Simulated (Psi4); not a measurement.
# CH2FN (SMILES [H]/N=C/F): PBE0/def2-SVP (sweep point 7)

What is the vertical ionisation energy of CH2FN at PBE0/def2-SVP (sweep point 7)? 

Program for the calculation: Psi4 1.11.

4 further runs of the same task are left out: 4 set aside as unsound or not needed.

## 1. The structure to begin with

The species is CH2FN (5 atoms), meant as a singlet with charge 0. As SMILES, `[H]/N=C/F`. The shape is that of a PBE0-D4/def2-TZVP optimisation.

Bond lengths: N1–C2 1.242 Å, C2–F3 1.328 Å, N1–H4 1.016 Å, C2–H5 1.092 Å. Angles: N1–C2–F3 120.0°, N1–C2–H5 129.8°, F3–C2–H5 110.2°, C2–N1–H4 110.6°.

## 2. The energy at PBE0/def2-SVP (sweep point 7)

The input, calc.py:

```python
import psi4

psi4.set_memory(1600000000)
psi4.set_num_threads(1)
psi4.set_output_file('output.dat', False)

geom = psi4.geometry("""
0 1
N     -0.719900    -0.454400    -0.439800
C      0.296500    -0.034500     0.137300
F      1.242400    -0.884800     0.520800
H     -1.343900     0.314100    -0.667300
H      0.574800     0.986000     0.407600
symmetry c1
""")

options = {'basis': 'def2-SVP', 'puream': True, 'scf_type': 'pk', 'dft_radial_points': 99, 'dft_spherical_points': 590, 'd_convergence': 1e-10, 'e_convergence': 1e-10}
psi4.set_options(options)

E, wfn = psi4.energy("pbe0", molecule=geom, return_wfn=True)
print(f'total energy {E:.8f} hartree = {E * 27.211386:.5f} eV')
```

Run with:

```bash
$ python calc.py
```

output.dat:

```text
Psi4 1.11 release

   => Loading Basis Set <=

    Name: DEF2-SVP
    Role: ORBITAL
    Keyword: BASIS

         ---------------------------------------------------------
                                   SCF
                              RKS Reference
                        1 Threads,   1525 MiB Core
         ---------------------------------------------------------

  ==> Geometry <==

    Molecular point group: c1
    Full point group: C1

    Geometry (in Angstrom), charge = 0, multiplicity = 1:

       Center              X                  Y                   Z               Mass
    ------------   -----------------  -----------------  -----------------  -----------------
         N           -1.066703087330     0.019395655610    -0.548732309579    14.003074004430
         C           -0.050303087330     0.439295655610     0.028367690421    12.000000000000
         F            0.895596912670    -0.411004344390     0.411867690421    18.998403162730
         H           -1.690703087330     0.787895655610    -0.776232309579     1.007825032230
         H            0.227996912670     1.459795655610     0.298667690421     1.007825032230

  Running in c1 symmetry.

  Rotational constants: A =      2.78429  B =      0.37856  C =      0.33325 [cm^-1]
  Rotational constants: A =  83470.99247  B =  11349.00068  C =   9990.63932 [MHz]
  Nuclear repulsion =   68.557568990751790

  Charge       = 0
  Multiplicity = 1
  Electrons    = 24
  Nalpha       = 12
  Nbeta        = 12

  ==> Algorithm <==

  SCF Algorithm Type is PK.
  DIIS enabled.
  MOM disabled.
  Fractional occupation disabled.
  Guess Type is SAD.
  Energy threshold   = 1.00e-10
  Density threshold  = 1.00e-10
  Integral threshold = 1.00e-12

  ==> Primary Basis <==

  Basis Set: DEF2-SVP
    Blend: DEF2-SVP
    Number of shells: 24
    Number of basis functions: 52
    Number of Cartesian functions: 55
    Spherical Harmonics?: true
    Max angular momentum: 2

  ==> DFT Potential <==

   => LibXC <=

    Version 7.1.2

   => Composite Functional: PBE0 <=

    PBE0 Hyb-GGA Exchange-Correlation Functional

    Deriv               =              1
    GGA                 =           TRUE
    Meta                =          FALSE

    Exchange Hybrid     =           TRUE
    MP2 Hybrid          =          FALSE

   => Exchange Functionals <=

    0.7500   Perdew, Burke & Ernzerhof

   => Exact (HF) Exchange <=

    0.2500               HF

   => Correlation Functionals <=

    1.0000   Perdew, Burke & Ernzerhof

   => LibXC Density Thresholds  <==

    XC_HYB_GGA_XC_PBEH:  1.00E-15

   => Molecular Quadrature <=

    Radial Scheme          =       TREUTLER
    Pruning Scheme         =           NONE
    Nuclear Scheme         =       TREUTLER

    Blocking Scheme        =         OCTREE
    BS radius alpha        =              1
    Pruning alpha          =              1
    Radial Points          =             99
    Spherical Points       =            590
    Total Points           =         279554
    Total Blocks           =           2077
    Max Points             =            256
    Max Functions          =             52
    Weights Tolerance      =       1.00E-15

  ==> Integral Setup <==

  Using in-core PK algorithm.
   Calculation information:
      Number of atoms:                   5
      Number of AO shells:              24
      Number of primitives:             46
      Number of atomic orbitals:        55
      Number of basis functions:        52

      Integral cutoff                 1.00e-12
      Number of threads:                 1

  Performing in-core PK
  Using 1900262 doubles for integral storage.
  We computed 44664 shell quartets total.
  Whereas there are 45150 unique shell quartets.

  ==> DiskJK: Disk-Based J/K Matrices <==

    J tasked:                  Yes
    K tasked:                  Yes
    wK tasked:                  No
    Memory [MiB]:              762
    Schwarz Cutoff:          1E-12

  Cached 100.0% of DFT collocation blocks in 0.373 [GiB].

  Minimum eigenvalue in the overlap matrix is 7.3863433546E-03.
  Reciprocal condition number of the overlap matrix is 1.6482092160E-03.
    Using symmetric orthogonalization.

  ==> Pre-Iterations <==

  SCF Guess: Superposition of Atomic Densities via on-the-fly atomic UHF (no occupation information).

   -------------------------
    Irrep   Nso     Nmo
   -------------------------
     A         52      52
   -------------------------
    Total      52      52
   -------------------------

  ==> Iterations <==

                        Total Energy        Delta E     RMS |[F,P]|

   @RKS iter SAD:  -193.16821901438342   -1.93168e+02   0.00000e+00
   @RKS iter   1:  -193.37602258156184   -2.07804e-01   1.11971e-02 ADIIS/DIIS
   @RKS iter   2:  -193.17243621583728    2.03586e-01   1.64320e-02 ADIIS/DIIS
   @RKS iter   3:  -193.51818235092034   -3.45746e-01   2.69538e-03 ADIIS/DIIS
   @RKS iter   4:  -193.52709056922774   -8.90822e-03   6.18630e-04 ADIIS/DIIS
   @RKS iter   5:  -193.52742237048759   -3.31801e-04   2.26343e-04 ADIIS/DIIS
   @RKS iter   6:  -193.52747058733021   -4.82168e-05   6.13175e-05 DIIS
   @RKS iter   7:  -193.52747429288127   -3.70555e-06   1.07948e-05 DIIS
   @RKS iter   8:  -193.52747443314766   -1.40266e-07   1.36109e-06 DIIS
   @RKS iter   9:  -193.52747443533102   -2.18336e-09   1.74932e-07 DIIS
   @RKS iter  10:  -193.52747443537092   -3.99041e-11   1.47547e-08 DIIS
   @RKS iter  11:  -193.52747443537106   -1.42109e-13   1.67698e-09 DIIS
   @RKS iter  12:  -193.52747443537092    1.42109e-13   1.57034e-10 DIIS
   @RKS iter  13:  -193.52747443537095   -2.84217e-14   2.79901e-11 DIIS
  Energy and wave function converged.

  ==> Post-Iterations <==

   Electrons on quadrature grid:
      Ntotal   =   24.0000000183 ; deviation = 1.831e-08

    Orbital Energies [Eh]
    ---------------------

    Doubly Occupied:

       1A    -24.790783     2A    -14.392088     3A    -10.360431
       4A     -1.254465     5A     -0.943440     6A     -0.655891
       7A     -0.582249     8A     -0.519209     9A     -0.497700
      10A     -0.420067    11A     -0.339280    12A     -0.313915

    Virtual:

      13A      0.005668    14A      0.071017    15A      0.116695
      16A      0.190794    17A      0.286491    18A      0.455781
      19A      0.472802    20A      0.527290    21A      0.595728
      22A      0.639181    23A      0.680468    24A      0.807554
      25A      0.810485    26A      0.964808    27A      1.024670
      28A      1.150689    29A      1.156503    30A      1.290679
      31A      1.383824    32A      1.447824    33A      1.564135
      34A      1.592312    35A      1.600812    36A      1.752238
      37A      1.818934    38A      1.990324    39A      1.997600
      40A      2.130729    41A      2.335025    42A      2.520015
      43A      2.636222    44A      2.735420    45A      2.827160
      46A      3.063973    47A      3.091057    48A      3.187478
      49A      3.296665    50A      3.333780    51A      3.638416
      52A      3.865794

    Final Occupation by Irrep:
              A
    DOCC [    12 ]
    NA   [    12 ]
    NB   [    12 ]

  @RKS Final Energy:  -193.52747443537095

   => Energetics <=

    Nuclear Repulsion Energy =             68.5575689907517898
    One-Electron Energy =                -401.4226463920088008
    Two-Electron Energy =                 157.0137538289388885
    DFT Exchange-Correlation Energy =     -17.6761508630528326
    Empirical Dispersion Energy =           0.0000000000000000
    VV10 Nonlocal Energy =                  0.0000000000000000
    Total Energy =                       -193.5274744353709480

Computation Completed

Properties will be evaluated at   0.000000,   0.000000,   0.000000 [a0]

Properties computed using the SCF density matrix

 Multipole Moments:

 ------------------------------------------------------------------------------------
     Multipole            Electronic (a.u.)      Nuclear  (a.u.)        Total (a.u.)
 ------------------------------------------------------------------------------------

 L = 1.  Multiply by 2.5417464519 to convert [e a0] to [Debye]
 Dipole X            :          2.0695033           -2.2130093           -0.1435060
 Dipole Y            :         -1.4061665            2.4948084            1.0886419
 Dipole Z            :          0.8951971           -0.8346456            0.0605515
 Magnitude           :                                                    1.0997280

 ------------------------------------------------------------------------------------

	total time  =          9 seconds =       0.15 minutes
```

The script printed:

```text
total energy -193.52747444 hartree = -5266.15081 eV
```

Run time: 12 s. Hardware: 1 thread of Intel Xeon Platinum 8259CL at 2.50GHz (Skylake/Cascade Lake), shared host; peak memory 0.61 GiB.

## 3. The doublet cation, same level

The input, ch2fn.py:

```python
import psi4

psi4.set_memory(1600000000)
psi4.set_num_threads(1)
psi4.set_output_file('output.dat', False)

m = psi4.geometry("""
1 2
N     -0.719900    -0.454400    -0.439800
C      0.296500    -0.034500     0.137300
F      1.242400    -0.884800     0.520800
H     -1.343900     0.314100    -0.667300
H      0.574800     0.986000     0.407600
symmetry c1
""")

options = {'basis': 'def2-SVP', 'reference': 'uks', 'puream': True, 'scf_type': 'pk', 'dft_radial_points': 99, 'dft_spherical_points': 590, 'd_convergence': 1e-10, 'e_convergence': 1e-10, 'maxiter': 150}
psi4.set_options(options)

result, w = psi4.energy("pbe0", molecule=m, return_wfn=True)
print('E =', round(result, 9))
```

Run with:

```bash
$ python ch2fn.py
```

output.dat:

```text
Psi4 1.11 release

   => Loading Basis Set <=

    Name: DEF2-SVP
    Role: ORBITAL
    Keyword: BASIS

         ---------------------------------------------------------
                                   SCF
                              UKS Reference
                        1 Threads,   1525 MiB Core
         ---------------------------------------------------------

  ==> Geometry <==

    Molecular point group: c1
    Full point group: C1

    Geometry (in Angstrom), charge = 1, multiplicity = 2:

       Center              X                  Y                   Z               Mass
    ------------   -----------------  -----------------  -----------------  -----------------
         N           -1.066703087330     0.019395655610    -0.548732309579    14.003074004430
         C           -0.050303087330     0.439295655610     0.028367690421    12.000000000000
         F            0.895596912670    -0.411004344390     0.411867690421    18.998403162730
         H           -1.690703087330     0.787895655610    -0.776232309579     1.007825032230
         H            0.227996912670     1.459795655610     0.298667690421     1.007825032230

  Running in c1 symmetry.

  Rotational constants: A =      2.78429  B =      0.37856  C =      0.33325 [cm^-1]
  Rotational constants: A =  83470.99247  B =  11349.00068  C =   9990.63932 [MHz]
  Nuclear repulsion =   68.557568990751790

  Charge       = 1
  Multiplicity = 2
  Electrons    = 23
  Nalpha       = 12
  Nbeta        = 11

  ==> Algorithm <==

  SCF Algorithm Type is PK.
  DIIS enabled.
  MOM disabled.
  Fractional occupation disabled.
  Guess Type is SAD.
  Energy threshold   = 1.00e-10
  Density threshold  = 1.00e-10
  Integral threshold = 1.00e-12

  ==> Primary Basis <==

  Basis Set: DEF2-SVP
    Blend: DEF2-SVP
    Number of shells: 24
    Number of basis functions: 52
    Number of Cartesian functions: 55
    Spherical Harmonics?: true
    Max angular momentum: 2

  ==> DFT Potential <==

   => LibXC <=

    Version 7.1.2

   => Composite Functional: PBE0 <=

    PBE0 Hyb-GGA Exchange-Correlation Functional

    Deriv               =              1
    GGA                 =           TRUE
    Meta                =          FALSE

    Exchange Hybrid     =           TRUE
    MP2 Hybrid          =          FALSE

   => Exchange Functionals <=

    0.7500   Perdew, Burke & Ernzerhof

   => Exact (HF) Exchange <=

    0.2500               HF

   => Correlation Functionals <=

    1.0000   Perdew, Burke & Ernzerhof

   => LibXC Density Thresholds  <==

    XC_HYB_GGA_XC_PBEH:  1.00E-15

   => Molecular Quadrature <=

    Radial Scheme          =       TREUTLER
    Pruning Scheme         =           NONE
    Nuclear Scheme         =       TREUTLER

    Blocking Scheme        =         OCTREE
    BS radius alpha        =              1
    Pruning alpha          =              1
    Radial Points          =             99
    Spherical Points       =            590
    Total Points           =         279554
    Total Blocks           =           2077
    Max Points             =            256
    Max Functions          =             52
    Weights Tolerance      =       1.00E-15

  ==> Integral Setup <==

  Using in-core PK algorithm.
   Calculation information:
      Number of atoms:                   5
      Number of AO shells:              24
      Number of primitives:             46
      Number of atomic orbitals:        55
      Number of basis functions:        52

      Integral cutoff                 1.00e-12
      Number of threads:                 1

  Performing in-core PK
  Using 1900262 doubles for integral storage.
  We computed 44664 shell quartets total.
  Whereas there are 45150 unique shell quartets.

  ==> DiskJK: Disk-Based J/K Matrices <==

    J tasked:                  Yes
    K tasked:                  Yes
    wK tasked:                  No
    Memory [MiB]:              762
    Schwarz Cutoff:          1E-12

  Cached 100.0% of DFT collocation blocks in 0.373 [GiB].

  Minimum eigenvalue in the overlap matrix is 7.3863433546E-03.
  Reciprocal condition number of the overlap matrix is 1.6482092160E-03.
    Using symmetric orthogonalization.

  ==> Pre-Iterations <==

  SCF Guess: Superposition of Atomic Densities via on-the-fly atomic UHF (no occupation information).

   -------------------------
    Irrep   Nso     Nmo
   -------------------------
     A         52      52
   -------------------------
    Total      52      52
   -------------------------

  ==> Iterations <==

                        Total Energy        Delta E     RMS |[F,P]|

   @UKS iter SAD:  -193.16821901438342   -1.93168e+02   0.00000e+00
   @UKS iter   1:  -193.05697508184474    1.11244e-01   5.88355e-03 DIIS/ADIIS
   @UKS iter   2:  -192.98746627025389    6.95088e-02   9.60076e-03 DIIS/ADIIS
   @UKS iter   3:  -193.10384559881953   -1.16379e-01   1.32669e-03 DIIS/ADIIS
   @UKS iter   4:  -193.10642200280452   -2.57640e-03   8.48347e-04 DIIS/ADIIS
   @UKS iter   5:  -193.10735604926677   -9.34046e-04   3.66387e-04 DIIS/ADIIS
   @UKS iter   6:  -193.10765298787845   -2.96939e-04   1.18912e-04 DIIS/ADIIS
   @UKS iter   7:  -193.10772691443202   -7.39266e-05   3.87491e-05 DIIS
   @UKS iter   8:  -193.10773786341943   -1.09490e-05   1.18427e-05 DIIS
   @UKS iter   9:  -193.10773918929601   -1.32588e-06   4.77383e-06 DIIS
   @UKS iter  10:  -193.10773936265787   -1.73362e-07   1.76034e-06 DIIS
   @UKS iter  11:  -193.10773938926212   -2.66043e-08   4.69043e-07 DIIS
   @UKS iter  12:  -193.10773939010761   -8.45489e-10   9.94125e-08 DIIS
   @UKS iter  13:  -193.10773939013868   -3.10649e-11   2.48835e-08 DIIS
   @UKS iter  14:  -193.10773939014169   -3.01270e-12   1.04981e-08 DIIS
   @UKS iter  15:  -193.10773939014197   -2.84217e-13   3.92975e-09 DIIS
   @UKS iter  16:  -193.10773939014209   -1.13687e-13   1.46666e-09 DIIS
   @UKS iter  17:  -193.10773939014194    1.42109e-13   6.60642e-10 DIIS
   @UKS iter  18:  -193.10773939014214   -1.98952e-13   3.88917e-10 DIIS
   @UKS iter  19:  -193.10773939014203    1.13687e-13   3.13734e-10 DIIS
   @UKS iter  20:  -193.10773939014217   -1.42109e-13   2.06567e-10 DIIS
   @UKS iter  21:  -193.10773939014214    2.84217e-14   5.60151e-11 DIIS
  Energy and wave function converged.

  ==> Post-Iterations <==

   Electrons on quadrature grid:
      Nalpha   =   12.0000000233 ; deviation = 2.332e-08
      Nbeta    =   10.9999999950 ; deviation = -4.999e-09
      Ntotal   =   23.0000000183 ; deviation = 1.832e-08

   @Spin Contamination Metric:   1.117484754E-02
   @S^2 Expected:                7.500000000E-01
   @S^2 Observed:                7.611748475E-01
   @S   Expected:                5.000000000E-01
   @S   Observed:                5.000000000E-01

    Orbital Energies [Eh]
    ---------------------

    Alpha Occupied:

       1A    -25.091657     2A    -14.820239     3A    -10.702529
       4A     -1.550749     5A     -1.325691     6A     -0.975907
       7A     -0.922272     8A     -0.857161     9A     -0.795511
      10A     -0.752582    11A     -0.705037    12A     -0.687681

    Alpha Virtual:

      13A     -0.323953    14A     -0.185367    15A     -0.128568
      16A     -0.099369    17A      0.013367    18A      0.171211
      19A      0.199981    20A      0.203474    21A      0.281566
      22A      0.341320    23A      0.365991    24A      0.471667
      25A      0.471693    26A      0.635138    27A      0.710844
      28A      0.866009    29A      0.894118    30A      0.985486
      31A      1.104634    32A      1.116865    33A      1.241765
      34A      1.279851    35A      1.295119    36A      1.440882
      37A      1.529470    38A      1.656969    39A      1.679520
      40A      1.781253    41A      2.002220    42A      2.125104
      43A      2.288135    44A      2.365921    45A      2.454703
      46A      2.765176    47A      2.806528    48A      2.808766
      49A      2.960459    50A      3.041973    51A      3.310622
      52A      3.565998

    Beta Occupied:

       1A    -25.090676     2A    -14.796091     3A    -10.704161
       4A     -1.547396     5A     -1.287874     6A     -0.957525
       7A     -0.900992     8A     -0.825712     9A     -0.793804
      10A     -0.707881    11A     -0.667457

    Beta Virtual:

      12A     -0.519266    13A     -0.315753    14A     -0.174331
      15A     -0.121310    16A     -0.084291    17A      0.020366
      18A      0.175804    19A      0.195735    20A      0.229362
      21A      0.299429    22A      0.373803    23A      0.388473
      24A      0.493702    25A      0.512195    26A      0.657954
      27A      0.728887    28A      0.869391    29A      0.900051
      30A      0.989152    31A      1.116085    32A      1.143941
      33A      1.268405    34A      1.285040    35A      1.302505
      36A      1.453518    37A      1.533437    38A      1.667851
      39A      1.686451    40A      1.809704    41A      2.019416
      42A      2.181713    43A      2.324960    44A      2.387701
      45A      2.493894    46A      2.771908    47A      2.806422
      48A      2.851549    49A      2.978846    50A      3.044118
      51A      3.327709    52A      3.572544

    Final Occupation by Irrep:
              A
    DOCC [    11 ]
    SOCC [     1 ]
    NA   [    12 ]
    NB   [    11 ]

  @UKS Final Energy:  -193.10773939014214

   => Energetics <=

    Nuclear Repulsion Energy =             68.5575689907517898
    One-Electron Energy =                -393.4552025311461421
    Two-Electron Energy =                 149.1783610396777533
    DFT Exchange-Correlation Energy =     -17.3884668894255618
    Empirical Dispersion Energy =           0.0000000000000000
    VV10 Nonlocal Energy =                  0.0000000000000000
    Total Energy =                       -193.1077393901421431

  UHF NO Occupations:
  HONO-2 :   10  A 1.9990064
  HONO-1 :   11  A 1.9958837
  HONO-0 :   12  A 1.0000000
  LUNO+0 :   13  A 0.0041163
  LUNO+1 :   14  A 0.0009936
  LUNO+2 :   15  A 0.0002366
  LUNO+3 :   16  A 0.0001966

Computation Completed

Properties will be evaluated at   0.000000,   0.000000,   0.000000 [a0]

Properties computed using the SCF density matrix

 Multipole Moments:

 ------------------------------------------------------------------------------------
     Multipole            Electronic (a.u.)      Nuclear  (a.u.)        Total (a.u.)
 ------------------------------------------------------------------------------------

 L = 1.  Multiply by 2.5417464519 to convert [e a0] to [Debye]
 Dipole X            :          0.9842855           -2.2130093           -1.2287238
 Dipole Y            :         -1.1427797            2.4948084            1.3520287
 Dipole Z            :          0.3668541           -0.8346456           -0.4677915
 Magnitude           :                                                    1.8858878

 ------------------------------------------------------------------------------------

	total time  =         28 seconds =       0.47 minutes
```

On the terminal:

```text
E = -193.10773939
```

Wall time 29 s (1 thread of Intel Xeon Platinum 8259CL at 2.50GHz (Skylake/Cascade Lake), shared host); peak memory 0.61 GiB.

## 4. Summary of results

Level: PBE0/def2-SVP (sweep point 7).

```
                                          quantity          value
                       singlet CH2FN: total energy  -193.52747 Eh
                      singlet CH2FN: dipole moment         2.80 D
                        singlet CH2FN: HOMO energy       -8.54 eV
                        singlet CH2FN: LUMO energy        0.15 eV
                      singlet CH2FN: HOMO–LUMO gap        8.70 eV
                      doublet cation: total energy  -193.10774 Eh
doublet cation: HOMO energy (highest over α and β)      -18.16 eV
 doublet cation: LUMO energy (lowest over α and β)      -14.13 eV
                              doublet cation: ⟨S²⟩          0.761
vertical ionisation energy (to the doublet cation)      11.422 eV
```

Removing an electron at fixed nuclei costs 11.42 eV (1102 kJ/mol). −ε(HOMO) before ionisation, 8.54 eV, is 2.88 eV below this ionisation energy.
